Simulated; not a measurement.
## Fluorite CaF2: smallest direct gap on the k points sampled by level of theory

No measured value is used here.

### Question
Put these levels in order of the smallest direct gap on the k points sampled that they give for fluorite CaF2, smallest first: G0W0@PBEsol, Hartree–Fock, PBE, PBE0, r²SCAN.

### Answer
PBE (7.55 eV), r²SCAN (8.21 eV), PBE0 (10.40 eV), G0W0@PBEsol (11.34 eV), Hartree–Fock (19.26 eV)

At these levels the smallest gap is indirect and lower: PBE 7.30, r²SCAN 7.95, PBE0 10.13, G0W0@PBEsol 11.07, Hartree–Fock 18.97 eV. Computed values are for a static lattice.  Values are at the measured cell. Cutoffs and k meshes differ between the levels. The program's density-functional and Hartree–Fock values are scalar-relativistic unless marked +SOC, with PAW data made under PBE.
